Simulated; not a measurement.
Input for the program: R-RI-MP2/aug-cc-pV(T+d)Z on C2H4 (SMILES C=C) with ghost functions, monomers drawn apart or pushed together. Files ending in .json are basis or fitting sets from the Basis Set Exchange.

Input:
```yaml
crystal:
  periodic: [false, false, false]
  atoms:
    - {symbol: C, position_ang: [0.54158541, -0.47513715, 0.21440206]}
    - {symbol: C, position_ang: [-0.39644416, 0.46075376, 0.22515610]}
    - {symbol: H, position_ang: [0.53829570, -1.28306080, 0.93615322]}
    - {symbol: H, position_ang: [1.34178418, -0.47278051, -0.51613677]}
    - {symbol: H, position_ang: [-0.40370765, 1.26947999, -0.49598543]}
    - {symbol: H, position_ang: [-1.19576630, 0.44792732, 0.95627562]}
basis:
  gaussian:
    orbitals: aug-cc-pV_T+d_Z.json
    fitting: {mean_field: def2-universal-JKFIT, correlation: aug-cc-pVTZ-RIFIT.json}
    ghost_atoms:
      - {symbol: C, position_ang: [0.43798334, 0.30747458, 4.35081769]}
      - {symbol: Cl, position_ang: [-0.82138606, -0.96028706, 4.16704726]}
      - {symbol: H, position_ang: [0.00608828, 1.13642910, 4.90338814]}
      - {symbol: H, position_ang: [1.27337232, -0.12135736, 4.89603593]}
      - {symbol: H, position_ang: [0.74366931, 0.62162690, 3.35774680]}
magnetization: {spin_polarized: false}
correlation: {method: mp2, electrons: outside_noble_gas}
scf: {lower_state_search: off}
```

It printed:

```
WARN dft: RAYON_NUM_THREADS=1 ignored (pool sized by the plan → 1); use --threads N
Functional definition: HF
these checks for a lower state are left out or cut short: stability, starts, cluster_reference, orbital_swaps, neighbouring_geometries, increment
integrals: 0.43 GiB planned
479 factors; integrals over basis functions are off by at most 1.4e0 eV
mean field: 0.71 GiB planned
mean field evaluation 1: about -2122.3872 eV, gradient 2.7e1 eV
mean field evaluation 2: about -2123.9928 eV, gradient 1.0e1 eV
mean field evaluation 4: about -2124.2534 eV, gradient 1.4e-1 eV
mean field evaluation 8: about -2124.2536 eV, gradient 2.7e-6 eV
mean field -2124.25356453 eV, -78.0648786257 hartree, gradient 2.7e-6 eV, S^2 0.000000; 0 other end points of the search recorded, 0 dependent functions left out
2 core orbitals not correlated
787 factors; their error is unknown
reference -2124.25356453 eV, -78.0648786257 hartree; 6, 6 occupied and 346, 346 virtual orbitals, 787 factors
second order -9.24219071 eV of doubles, -0.00000000 eV of singles
Total energy: -2133.49575524 eV, -78.4045228696 hartree
Checks for a lower state left out: stability, starts, cluster_reference, orbital_swaps, neighbouring_geometries, increment
```

Self-consistency was reached.

Cost: roughly 4 core-seconds.
